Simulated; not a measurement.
Spectroscopic constants of AlH, closed-shell singlet (the spin of the measured ground state).

Constants: fifth-degree fit in 1/R to seven points, most abundant isotopes. In def2 and cc sets the state is the lowest found near the PBE0 minimum, followed along R. The singlet is held restricted.

Frozen-core correlation. CBS: X⁻³ extrapolation of the correlation energy, Hartree–Fock from the larger set.

The values were computed with an electronic-structure code (Gaussian basis) for Hartree–Fock, density functionals and correlated methods.

Doubts at one or more of the structures used: a restricted determinant that unrestricted orbitals would lower (CCSD(T)/aug-cc-pV(T+d)Z, CCSD(T)/def2-TZVPP, CCSD(T)/aug-cc-pV(Q+d)Z, CCSD(T)/def2-QZVPP, CCSD(T)/aug-cc-pV(5+d)Z, CCSD(T)/CBS(def2-TZVPP, def2-QZVPP), CCSD(T)/CBS(aug-cc-pV(Q+d)Z, aug-cc-pV(5+d)Z)).

Quantity: r_e, from seven points a level.

Costs are ratios of core time to PBE/def2-TZVPP (roughly 2.3 s), for whole runs (searches for the state included, and forces where a run took them) on one shared machine, so rough; each error counts from the measured 1.6478 Å [Huber and Herzberg (1979), NIST Chemistry WebBook].

A star marks coupled-cluster runs past 200 virtual orbitals, where the program's memory plan changes under this machine's limit, so their costs aren't comparable with smaller runs.

```
level                                          basis functions   cost  error (Å)
---------------------------------------------  ---------------  -----  ---------
SVWN5/def2-TZVPP                                            56   ×0.8      0.031
PBE/def2-TZVPP                                              56     ×1      0.031
B3LYP/def2-TZVPP                                            56     ×1      0.013
r2SCAN/def2-TZVPP                                           56     ×2      0.013
CCSD(T)/def2-TZVPP                                          56     ×2      0.003
wB97M-V/def2-TZVPP                                          56     ×4      0.010
CCSD(T)/aug-cc-pV(T+d)Z                                     78     ×5      0.006
CCSD(T)/def2-QZVPP                                         100     ×8      0.002
CCSD(T)/CBS(def2-TZVPP, def2-QZVPP)                          -    ×10      0.003
CCSD(T)/aug-cc-pV(Q+d)Z                                    135    ×20      0.003
CCSD(T)/aug-cc-pV(5+d)Z                                    216   ×90*      0.003
CCSD(T)/CBS(aug-cc-pV(Q+d)Z, aug-cc-pV(5+d)Z)                -  ×100*      0.003
```

The cheapest listed level whose error stays within 0.005 Å: CCSD(T)/def2-TZVPP (0.003 Å, cost ×2).

What the step from CCSD(T)/aug-cc-pV(T+d)Z to CCSD(T)/aug-cc-pV(Q+d)Z costs and buys: 78 to 135 functions, cost ×4 (rough); the error goes from 0.006 to 0.003 Å.

The program is a quantum-chemistry and plane-wave code.
